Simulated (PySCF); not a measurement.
Constitutional and geometric isomers with formula C3H9N. Isolated molecules, 0 K electronic values unless said otherwise. One relaxed conformer stands for each flexible species; it need not be the lowest. Strings in code marks are SMILES.

Computed with PBE-D3(BJ)/def2-TZVP // PBE0-D3(BJ)/def2-TZVP run with PySCF 2.14.0. 

```csv
species,HOMO–LUMO gap (eV),HOMO (eV)
`CN(C)C`,5.18,-4.80
`CNCC` (C–C–N–C torsion 64°),5.21,-4.82
`CCCN`,5.58,-5.27
`CC(C)N`,5.55,-5.32
```
